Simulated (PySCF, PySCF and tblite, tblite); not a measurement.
# C4H8S: a path driven as ring inversion, and NMR exchange

One table from this session's results is given with a row withheld; the runs are named, their logs left out.

Programs: PySCF 2.14.0 with density-fitted response routines of our own, and tblite 0.8.0. All values are computed, except where a source is named. Atoms count from 0 throughout.

## The molecule as given

13 atoms, charge 0, multiplicity 1; geometry from: force field or distance geometry start.

Bonds of the start (Å): C0–C1 1.54, C0–C4 1.51, C0–H5 1.10, C0–H6 1.09, C1–C2 1.52, C1–H7 1.08, C1–H8 1.09, C2–H10 1.09, C2–H9 1.10, C2–S3 1.81, C4–H11 1.09, C4–H12 1.09, S3–C4 1.82.

The first run:

The job: settings as JSON, then the geometry in Å.

```
{"job": {"xc": "GFN2-xTB", "basis": "xTB", "kind": "relax"}, "charge": 0, "multiplicity": 1}
C      0.401200    -0.948600     0.118800
C     -0.877600    -0.317000    -0.457700
C     -1.038000     1.010700     0.257500
S      0.632700     1.683300     0.419300
C      1.473200     0.115600     0.039900
H      0.227400    -1.244100     1.161200
H      0.679800    -1.841900    -0.438600
H     -0.763100    -0.169100    -1.526300
H     -1.738300    -0.969400    -0.288000
H     -1.687300     1.695500    -0.311700
H     -1.480800     0.879400     1.249800
H      2.291600    -0.079000     0.729800
H      1.874700     0.185100    -0.971800
```

The run is started by

```sh
$ OMP_NUM_THREADS=1 python ens_run.py task.json out
```

One launch serves the whole session.

Steps of the session up to this table: GFN2-xTB relaxation, start minimum; Relaxed scan, ring torsion 0 driven; Nudged elastic band, leg 1; Saddle search, leg 1; DFT refinement, start: B3LYP-D3(BJ)/def2-SVP; Shieldings, start: PBE0/pcSseg-1 in chloroform; Shieldings, saddle of leg 1: PBE0/pcSseg-1 in chloroform; Barriers, rates and exchange; Shieldings, start: B97-D/pcSseg-1 in chloroform; Single-point energy, saddle of leg 1: B97-D/pcSseg-1 in chloroform; Second level: B97-D/pcSseg-1 + D3(BJ), IEF-PCM chloroform; Shieldings, start: CAM-B3LYP/pcSseg-1 in chloroform; Single-point energy, saddle of leg 1: CAM-B3LYP/pcSseg-1 in chloroform; Second level: CAM-B3LYP/pcSseg-1 + D3(BJ), IEF-PCM chloroform.

One of the session's tables, all rows but one given; the rest of the session is left out.

It belongs to the step «Second level: CAM-B3LYP/pcSseg-1 + D3(BJ), IEF-PCM chloroform». Barriers by level (kcal/mol; entropies in cal/(mol K)). Zero-point and thermal terms come from xTB in every row. ΔG‡ leaves symmetry out; the rate counts equivalent paths (a factor of 2); effective ΔG‡, where given, is the barrier that would give that rate by Eyring's equation alone:

| level | ΔE‡ | with zero-point | ΔH‡ | ΔG‡ (298 K) | effective ΔG‡ |
| --- | --- | --- | --- | --- | --- |
| GFN2-xTB | 2.50 | 2.43 | 2.02 | 2.81 | 2.39 |
| B3LYP-D3(BJ)/def2-SVP | 2.54 | 2.47 | 2.06 | 2.85 | 2.44 |
| PBE0/pcSseg-1 + D3(BJ), IEF-PCM chloroform | 2.55 | 2.48 | 2.07 | 2.85 | 2.44 |
| CAM-B3LYP/pcSseg-1 + D3(BJ), IEF-PCM chloroform | ? | ? | ? | ? | ? |

Q: Estimate the row for CAM-B3LYP/pcSseg-1 + D3(BJ), IEF-PCM chloroform from the others.

The run gave: ΔE‡: 2.55; with zero-point: 2.48; ΔH‡: 2.07; ΔG‡ (298 K): 2.86; effective ΔG‡: 2.45.

To keep in mind: A saddle search ended well below the top of its band, so the motion through it may differ from the one first driven.

Timing (inputs of 13 atoms), wall time on one thread of Intel Xeon Platinum 8488C: PBE0/pcSseg-1 NMR shielding in PySCF (2 runs), 15 s each; B97-D/pcSseg-1 NMR shielding in PySCF, 15 s; CAM-B3LYP/pcSseg-1 NMR shielding in PySCF, 17 s. The times give a sense of scale, and aren't a controlled comparison. The hosts were shared with other jobs, which can slow a run.
